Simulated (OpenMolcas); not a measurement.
# A workflow on doublet [SiH3]2+

Wanted: a series of 9 runs (ROHF/6-31G, CASSCF(5,7)/6-31G, CASPT2(5,7)/6-31G, CASPT2[IPEA 0](5,7)/6-31G, SC-NEVPT2(5,7)/6-31G, PC-NEVPT2(5,7)/6-31G, MC-PDFT[tPBE](5,7)/6-31G, MRCI(5,7)/6-31G, and more) of doublet [SiH3]2+. 

The results are computed with OpenMolcas 26.06.

## (1) The molecule

[SiH3]2+: 4 atoms, total charge +2, spin state doublet. SMILES of the parent species: `[SiH3+]`. Geometry: relaxed at PBE0-D4/def2-TZVP. That shape belongs to the parent species and isn't relaxed for this state.

Bond lengths: Si1–H2 1.472 Å, Si1–H3 1.472 Å, Si1–H4 1.472 Å. Angles: H2–Si1–H3 120.0°, H2–Si1–H4 120.0°, H3–Si1–H4 120.0°.

## (2) The energy at ROHF/6-31G (run 1)

coord.xyz

```xyz
4

Si     0.000000     0.000000     0.000000
H      0.686900     0.675400     1.113000
H     -0.118400    -1.467200    -0.009900
H     -0.568500     0.791700    -1.103100
```

step1.input

```
* H3Si Hartree-Fock

&GATEWAY
 BASLIB=$CurrDir
 COORD=coord.xyz
 BASIS=6-31G
 GROUP=NoSym

&SEWARD

&SCF
 UHF
 CHARGE=2
 SPIN=2
 PRORBITALS=1 1

&RASSCF
 FILEORB=$Project.UnaOrb
 SPIN=2
 NACTEL=1 0 0
 INACTIVE=7
 RAS2=1
 OUTORBITALS=Canonical
 ORBLISTING=Nothing
```

The basis set 6-31G is read from a file made from the Basis Set Exchange's data (not shown).

On the command line:

```
$ export MOLCAS_MEM=1860
$ pymolcas step1.input > step1.log
```

The program printed:

```text
--- Start Module: gateway ---
[...]
--- Stop Module: gateway /rc=_RC_ALL_IS_WELL_ ---
[...]
      Basis functions           19
[...]
--- Start Module: scf ---
[...]
       Convergence after  18 Iterations
[...]
::    Total SCF energy                               -289.5455450799
[...]
      Total spin, S                                     0.5093751471
[...]
--- Stop Module: scf /rc=_RC_ALL_IS_WELL_ ---
--- Start Module: rasscf ---
[...]
      Number of active orbitals                  1
[...]
      Spin quantum number                      0.5
[...]
      Active orbitals                            1
[...]
      Number of CSFs                             1
[...]
      Number of root(s) required                 1
[...]
      Convergence after 11 iterations
[...]
      printout of CI-coefficients larger than  0.05 for root  1
      energy=    -289.541313
      conf/sym  1     Coeff  Weight
             1  u   1.00000 1.00000
      Natural orbitals and occupation numbers for root  1
      sym 1:   1.000000
      ************************************************************************************************************************
      *                                                    Final results                                                     *
[...]
::    RASSCF root number  1 Total energy:   -289.54131277
[...]
      Total electronic charge=   15.000000
      Total            charge=    2.000000
[...]
      Dipole Moment (debye):
      Origin of the operator (angstrom)=   -0.0000   -0.0000   -0.0000
                   X= -1.2478E-01               Y= -1.5453E+00               Z= -1.0549E-02           Total=  1.5504E+00
      Center of Charge (angstrom)
[...]
--- Stop Module: rasscf /rc=_RC_ALL_IS_WELL_ ---
[...]
```

Wall time 2.5 s (1 thread of Arm Neoverse V1, shared host); peak memory 0.37 GiB.

## (3) A single-point energy at CASSCF(5,7)/6-31G (run 2)

coord.xyz is that of step 2.

step2.inp

```
&gateway
 baslib=$CurrDir
 coord=coord.xyz
 basis=6-31G
 group=NoSym

&seward

&rasscf
 fileorb=$CurrDir/step1.RasOrb
 spin=2
 nactel=5 0 0
 inactive=5
 ras2=7
 orblisting=Nothing
```

The basis set 6-31G is read from a file made from the Basis Set Exchange's data (not shown).

On the command line:

```
$ export MOLCAS_MEM=1860
$ pymolcas step2.inp > step2.log
```

The program printed:

```text
--- Start Module: gateway ---
[...]
--- Stop Module: gateway /rc=_RC_ALL_IS_WELL_ ---
--- Start Module: seward ---
[...]
      Basis functions           19
--- Stop Module: seward /rc=_RC_ALL_IS_WELL_ ---
--- Start Module: rasscf ---
[...]
      Number of active orbitals                  7
[...]
      Spin quantum number                      0.5
[...]
      Active orbitals                            7
[...]
      Number of CSFs                           490
[...]
      Number of root(s) required                 1
[...]
      Convergence after  8 iterations
[...]
      printout of CI-coefficients larger than  0.05 for root  1
      energy=    -289.595391
      conf/sym  1111111     Coeff  Weight
             1  22u0000   0.97231 0.94538
            17  02u2000   0.06677 0.00446
            27  u2d0u00  -0.05061 0.00256
            29  u2d000u   0.06916 0.00478
            30  2020u00  -0.09359 0.00876
            34  ud200u0   0.05099 0.00260
[...]
      Natural orbitals and occupation numbers for root  1
      sym 1:   1.962092   1.942609   1.010087   0.009774   0.040462   0.023633   0.011344
      ************************************************************************************************************************
      *                                                    Final results                                                     *
[...]
::    RASSCF root number  1 Total energy:   -289.59539137
[...]
      Total electronic charge=   15.000000
      Total            charge=    2.000000
[...]
      Dipole Moment (debye):
      Origin of the operator (angstrom)=   -0.0000   -0.0000   -0.0000
                   X= -8.5644E-02               Y= -1.0611E+00               Z= -7.1793E-03           Total=  1.0646E+00
      Center of Charge (angstrom)
[...]
--- Stop Module: rasscf /rc=_RC_ALL_IS_WELL_ ---
[...]
```

It took 1.9 s on 1 thread of Arm Neoverse V1, shared host; peak memory 0.37 GiB.

Run 3 isn't shown in full; the table further down has it.

## (4) The energy at CASPT2[IPEA 0](5,7)/6-31G (run 4)

coord.xyz is that of step 3.

step4.inp

```
>>> EXPORT MOLCAS_PRINT=2

&GATEWAY
  BasLib = $CurrDir
  Coord = coord.xyz
  Basis = 6-31G
  Group = NoSym

&SEWARD

&RASSCF
  FileOrb = $CurrDir/step2.RasOrb
  Spin = 2
  Nactel = 5 0 0
  Inactive = 5
  Ras2 = 7
  OrbListing = Nothing

&CASPT2
  IPEA = 0
  Imaginary = 0.1
  Frozen = 5
```

The basis set 6-31G is read from a file made from the Basis Set Exchange's data (not shown).

On the command line:

```
$ export MOLCAS_MEM=1860
$ pymolcas step4.inp > step4.log
```

The program printed:

```text
--- Start Module: gateway ---
[...]
--- Stop Module: gateway /rc=_RC_ALL_IS_WELL_ ---
[...]
      Basis functions           19
[...]
      Number of active orbitals                  7
[...]
      Spin quantum number                      0.5
[...]
      Active orbitals                            7
[...]
      Number of CSFs                           490
[...]
      Number of root(s) required                 1
[...]
      Convergence after  5 iterations
[...]
      printout of CI-coefficients larger than  0.05 for root  1
      energy=    -289.595391
      conf/sym  1111111     Coeff  Weight
             1  22u0000  -0.97231 0.94538
            17  02u2000  -0.06677 0.00446
            27  u2d0u00   0.05061 0.00256
            29  u2d000u  -0.06916 0.00478
            30  2020u00   0.09359 0.00876
            34  ud200u0  -0.05099 0.00260
[...]
      Natural orbitals and occupation numbers for root  1
      sym 1:   1.962089   1.942607   1.010087   0.009774   0.040463   0.023636   0.011344
      ************************************************************************************************************************
      *                                                    Final results                                                     *
[...]
::    RASSCF root number  1 Total energy:   -289.59539137
[...]
      Total electronic charge=   15.000000
      Total            charge=    2.000000
[...]
      Dipole Moment (debye):
      Origin of the operator (angstrom)=   -0.0000   -0.0000   -0.0000
                   X= -8.5626E-02               Y= -1.0612E+00               Z= -7.1440E-03           Total=  1.0646E+00
      Center of Charge (angstrom)
[...]
      E2 (Variational):          -0.0051923356
      Total energy:            -289.6005837044
[...]
      Reference weight:           0.99722
[...]
::    CASPT2 Root  1     Total energy:   -289.60058370
[...]
```

Run time: 2 s. Hardware: 1 thread of Arm Neoverse V1, shared host; peak memory 0.37 GiB.

Runs 5 to 8 aren't shown in full; the table further down has their settings and results.

## (5) A single-point energy at MRACPF(5,7)/6-31G (run 9)

coord.xyz is that of step 4.

step9.inp

```
* H3Si MR-ACPF

&GATEWAY
 BasLib=$CurrDir
 Coord=coord.xyz
 Basis=6-31G
 Group=NoSym

&SEWARD

&RASSCF
 FileOrb=$CurrDir/step2.RasOrb
 Spin=2
 Nactel=5 0 0
 Inactive=5
 Ras2=7
 OrbListing=Nothing

&MOTRA
 LumOrb
 Frozen=5

&GUGA
 Electrons=5
 Spin=2
 Inactive=0
 Active=7
 CIAll=1

&MRCI
 ACPF
```

The basis set 6-31G is read from a file made from the Basis Set Exchange's data (not shown).

On the command line:

```
$ export MOLCAS_MEM=1860
$ pymolcas step9.inp > step9.log
```

The program printed:

```text
--- Start Module: gateway ---
[...]
--- Stop Module: gateway /rc=_RC_ALL_IS_WELL_ ---
[...]
      Basis functions           19
[...]
      Number of active orbitals                  7
[...]
      Spin quantum number                      0.5
[...]
      Active orbitals                            7
[...]
      Number of CSFs                           490
[...]
      Number of root(s) required                 1
[...]
      Convergence after  5 iterations
[...]
      printout of CI-coefficients larger than  0.05 for root  1
      energy=    -289.595391
      conf/sym  1111111     Coeff  Weight
             1  22u0000  -0.97231 0.94538
            17  02u2000  -0.06677 0.00446
            27  u2d0u00   0.05061 0.00256
            29  u2d000u  -0.06916 0.00478
            30  2020u00   0.09359 0.00876
            34  ud200u0  -0.05099 0.00260
[...]
      Natural orbitals and occupation numbers for root  1
      sym 1:   1.962089   1.942607   1.010087   0.009774   0.040463   0.023636   0.011344
      ************************************************************************************************************************
      *                                                    Final results                                                     *
[...]
::    RASSCF root number  1 Total energy:   -289.59539137
[...]
      Dipole Moment (debye):
      Origin of the operator (angstrom)=   -0.0000   -0.0000   -0.0000
                   X= -8.5626E-02               Y= -1.0612E+00               Z= -7.1440E-03           Total=  1.0646E+00
      Center of Charge (angstrom)
[...]
       USE THE DEFAULT ACPF G-VALUE GFAC=  0.40000000000000002
[...]
    MR ACPF CALCULATION.
[...]
            REFERENCE CI ENERGY:  -289.59539137
[...]
        ACPF CORRELATION ENERGY:    -0.00624745
                    ACPF ENERGY:  -289.60163882
[...]
  ACPF State   1     Total energy:   -289.60163882
[...]
```

Run time: 2.4 s. Hardware: 1 thread of Arm Neoverse V1, shared host; peak memory 0.37 GiB.

## (6) Overview of the runs

| run | level | active rule | inactive | energy (Eh) | wall time |
| --- | --- | --- | --- | --- | --- |
| 1 | ROHF/6-31G | – | – | -289.541313 | 2.5 s |
| 2 | CASSCF(5,7)/6-31G | full valence | 5 | -289.595391 | 1.9 s |
| 3 | CASPT2(5,7)/6-31G | full valence | 5 | -289.600390 | 2 s |
| 4 | CASPT2[IPEA 0](5,7)/6-31G | full valence | 5 | -289.600584 | 2 s |
| 5 | SC-NEVPT2(5,7)/6-31G | full valence | 5 | -289.600026 | 2.2 s |
| 6 | PC-NEVPT2(5,7)/6-31G | full valence | 5 | -289.600129 | 2.3 s |
| 7 | MC-PDFT[tPBE](5,7)/6-31G | full valence | 5 | -289.957220 | 2.2 s |
| 8 | MRCI(5,7)/6-31G | full valence | 5 | -289.601624 | 2.4 s |
| 9 | MRACPF(5,7)/6-31G | full valence | 5 | -289.601639 | 2.4 s |

## (7) Summary of results

| quantity | value |
| --- | --- |
| run 9, MRACPF(5,7)/6-31G: total energy | -289.60164 Eh |

**Reading.** Below the ROHF energy at the same shape and in the same basis (6-31G): CASSCF(5,7) -54.1 mEh; CASPT2(5,7) -59.1 mEh; CASPT2[IPEA 0](5,7) -59.3 mEh; SC-NEVPT2(5,7) -58.7 mEh; PC-NEVPT2(5,7) -58.8 mEh; MRCI(5,7) -60.3 mEh. Active-space methods hold only the correlation inside their space unless a perturbation or CI step follows. All runs together took 20 s, the longest 2.5 s.
